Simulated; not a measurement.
in.yaml

```yaml
crystal:
  periodic: [false, false, false]
  atoms:
    - {symbol: C, position_ang: [0.000000, -1.107900, 0.611089]}
    - {symbol: Si, position_ang: [0.000000, 0.245705, 1.689545]}
    - {symbol: Ge, position_ang: [0.000000, 0.086328, -0.798527]}
    - {symbol: H, position_ang: [0.000000, 0.133981, 3.188382]}
basis:
  gaussian: {orbitals: 6-31G}
magnetization: {spin_polarized: false, initial_magnetization: 3}
correlation: {method: sc_nevpt2, electrons: valence, active_space: {window: {electrons: 7, orbitals: 6}, states: [{multiplicity: 4, weights: [0.5, 1, 1]}], root: 0}}
scf: {lower_state_search: full}
output: {forces: true}
```

```sh
$ dft run in.yaml --threads 1 --pin off --events-out ev --progress --plain --max-ram 2393MiB
```

Log:

```
987 factors; integrals over basis functions are off by at most 7.6e-8 eV
mean field evaluation 1: about -65362.3868 eV, gradient 1.7e1 eV
mean field evaluation 2: about -65362.4984 eV, gradient 1.7e1 eV
mean field evaluation 4: about -65364.0361 eV, gradient 2.9e0 eV
mean field evaluation 8: about -65364.2100 eV, gradient 1.0e0 eV
mean field evaluation 16: about -65364.2674 eV, gradient 9.1e-5 eV
mean field evaluation 32: about -65364.3267 eV, gradient 3.4e-6 eV
mean field evaluation 64: about -65364.2674 eV, gradient 4.2e-3 eV
mean field evaluation 96: about -65364.0954 eV, gradient 1.5e-6 eV
mean field evaluation 128: about -65364.1501 eV, gradient 1.1e-4 eV
mean field evaluation 160: about -65363.6394 eV, gradient 4.1e-1 eV
mean field evaluation 192: about -65364.3109 eV, gradient 4.6e-1 eV
mean field evaluation 224: about -65364.2529 eV, gradient 1.3e0 eV
mean field evaluation 256: about -65364.0948 eV, gradient 1.4e0 eV
mean field evaluation 288: about -65364.2705 eV, gradient 8.2e-6 eV
mean field evaluation 320: about -65364.2674 eV, gradient 3.0e-4 eV
mean field evaluation 352: about -65297.8372 eV, gradient 2.2e2 eV
mean field evaluation 384: about -65363.5813 eV, gradient 3.6e-1 eV
mean field evaluation 416: about -65363.7824 eV, gradient 3.3e0 eV
mean field evaluation 448: about -65364.0526 eV, gradient 9.8e-2 eV
mean field evaluation 480: about -65364.1391 eV, gradient 4.5e-1 eV
mean field -65364.32666543 eV, -2402.0946994227 hartree, gradient 3.4e-6 eV, S^2 3.750000; 27 other end points of the search recorded, 0 dependent functions left out
reference -65364.27052211 eV, -2402.0926361937 hartree; 28, 25 occupied and 25, 28 virtual orbitals, 987 factors
state -65365.40163723 eV, -2402.1342039075 hartree
state -65364.59726405 eV, -2402.1046437386 hartree
state -65364.23352711 eV, -2402.0912766525 hartree
state -65365.40163723 eV, -2402.1342039075 hartree; corrected -65373.55144818 eV, -2402.4337039360 hartree
state -65364.59726405 eV, -2402.1046437386 hartree; corrected -65372.45209318 eV, -2402.3933033847 hartree
state -65364.23352711 eV, -2402.0912766525 hartree; corrected -65372.37887404 eV, -2402.3906126312 hartree
the orbitals are reached from a further start. From the first start the search ends at -65364.49843936 eV, -2402.1010119983 hartree
WARN: part of the search for orbitals was left unfinished (see `second_try_failure`), so a lower minimum may have been missed
the calculation of the forces begins
Total energy: -65373.55144818 eV, -2402.4337039360 hartree
Atom 0 at     0.000000    -1.107900     0.611089 Å, force    -0.000000    -3.472718    -1.659349 eV/Å
Atom 1 at     0.000000     0.245705     1.689545 Å, force     0.000000     3.097494     3.093099 eV/Å
Atom 2 at     0.000000     0.086328    -0.798527 Å, force    -0.000000     0.459440    -1.459306 eV/Å
Atom 3 at     0.000000     0.133981     3.188382 Å, force    -0.000000    -0.084216     0.025556 eV/Å
Dipole moment:     0.000000     0.253187    -0.268297 e Å
```

Natural occupations, averaged over the states: 1.9531 1.4688 1.4032 1.0170 0.7094 0.4485.

Forces (eV/Å):
```
C    0.000 -3.473 -1.659
Si   0.000  3.097  3.093
Ge   0.000  0.459 -1.459
H    0.000 -0.084  0.026
```

Ran on 1 thread of Arm Neoverse V1, shared host: 45 s wall, 0.2 GiB peak host memory.
